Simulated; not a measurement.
Species: boron atom, B (charge 0, doublet).

Property: ionisation energy (to the singlet state of charge +1; each state is the SCF solution reached for its spin), in eV. Valence correlation only, unless marked. UHF or UKS for open shells. No spin-orbit coupling. No relativistic terms. CBS marks a two-point X^-3 extrapolation of the correlation energy; Hartree-Fock from the larger set.

Measured: 8.30 eV (NIST ASD by pymatgen's periodic table); it holds spin-orbit and relativistic effects, which these rows lack, and core correlation, which the frozen-core levels lack.

| level | program | ionisation energy (eV) | error against measurement |
|---|---|---|---|
| MP2/aug-cc-pVTZ | unnamed code | 8.27 | -0.03 |
| MP2/def2-TZVPPD | unnamed code | 8.26 | -0.04 |
| SCS-MP2/def2-QZVPPD | unnamed code | 8.26 | -0.04 |
| CCSD(T)/def2-SVPD | unnamed code | 8.16 | -0.14 |
| CCSD(T)/def2-QZVPPD | unnamed code | 8.23 | -0.07 |
| CCSD(T)/CBS(def2-TZVPPD,def2-QZVPPD) | unnamed code | 8.25 | -0.05 |
| CCSD(T)/CBS(aug-cc-pVTZ,aug-cc-pVQZ) | unnamed code | 8.24 | -0.06 |

The program is a quantum-chemistry and plane-wave code.
